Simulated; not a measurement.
We consider cubic perovskite KNbO₃ (cubic high-temperature phase), described by LDA (PAW).

Settings: plane-wave cutoff 520 eV, 6×6×6 k mesh, no spin polarisation, scalar-relativistic PAW data made under PBE.

Computed at the level's own relaxed cell.

Elastic tensor (GPa, Voigt notation, ions relaxed):

```
  453.1    81.2    81.2     0.0     0.0     0.0
   81.2   453.1    81.2     0.0     0.0     0.0
   81.2    81.2   453.1     0.0     0.0     0.0
    0.0     0.0     0.0    95.6     0.0     0.0
    0.0     0.0     0.0     0.0    95.6     0.0
    0.0     0.0     0.0     0.0     0.0    95.6
```

Task: Work out the Voigt, Reuss and Hill averages of the bulk and shear moduli, Young's modulus and Poisson's ratio from the printed constants.

Result: K_V = [C11 + C22 + C33 + 2(C12 + C13 + C23)]/9 = [1359.3 + 2 × 243.6]/9 = 205.2 GPa. G_V = [1359.3 − 243.6 + 3 × 286.8]/15 = 131.7 GPa. From the compliances S = C⁻¹, K_R = 205.2 and G_R = 118.7 GPa. Hill means: K = 205.2, G = 125.2 GPa. E = 9KG/(3K + G) = 312 GPa, ν = (3K − 2G)/(6K + 2G) = 0.25, K/G = 1.64.

Note: the relaxation could not lower the start's symmetry, so the cell can be a saddle point above a distorted one.

Computed values are for the static lattice.

The program is a first-principles code.
